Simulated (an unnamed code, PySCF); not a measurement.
Gas-phase enthalpy of formation at 298 K, by the atomisation route, of C=N (CH3N) (SMILES; CH3N). Geometries: B3LYP-D3(BJ)/def2-TZVP minima from the unnamed code. Valence correlation only, unless marked. Open shells are spin-unrestricted. No spin-orbit coupling. Non-relativistic. CBS(X,Y): correlation extrapolated as X^-3; Hartree-Fock from the larger set. Thermal terms are rigid-rotor harmonic-oscillator values from B3LYP-D3(BJ) frequencies (PySCF) at 298.15 K and 1 atm. 1 Eh = 627.5095 kcal/mol.

```tsv
species	count	E, CCSD(T)/CBS(def2-TZVPPD,def2-QZVPPD) (unnamed code) (Eh)	E, PBE/def2-TZVPD (unnamed code) (Eh)	measured ΔHf at 0 K (kcal/mol)	H(298) - H(0) of the element (kcal/mol)
C=N (CH3N)	1	-94.51728	-94.54648	-	-
C atom	1	-37.78954	-37.79605	169.98	0.25
H atom	3	-0.49998	-0.49962	51.63	1.01
N atom	1	-54.53021	-54.53224	112.53	1.04
```

Molecule: zero-point energy 24.97, H(298) - H(0) 2.42 kcal/mol. The route leaves out scalar relativity and anharmonic zero-point terms, the atoms' spin-orbit terms, and in the frozen-core level the core correlation. Atomic data: G2/97 table in ASE.

Work out De, D0 and ΔHf at 0 and 298 K at both levels, and their errors against the measured value.


The atoms' values sum to 437.40 (0 K) and 4.32 (thermal), in kcal/mol.
- CCSD(T)/CBS(def2-TZVPPD,def2-QZVPPD): De = 437.74; D0 = 437.74 - 24.97 = 412.77; ΔHf(0 K) = 437.40 - 412.77 = 24.63; ΔHf(298 K) = 24.63 + 2.42 - 4.32 = 22.73; error +1.5.
- PBE/def2-TZVPD: De = 451.39; D0 = 451.39 - 24.97 = 426.42; ΔHf(0 K) = 437.40 - 426.42 = 10.98; ΔHf(298 K) = 10.98 + 2.42 - 4.32 = 9.08; error -12.1.
Measured: 21.2 kcal/mol (Active Thermochemical Tables 1.112 (ions: stationary electron), as tabulated in the package chemicals).
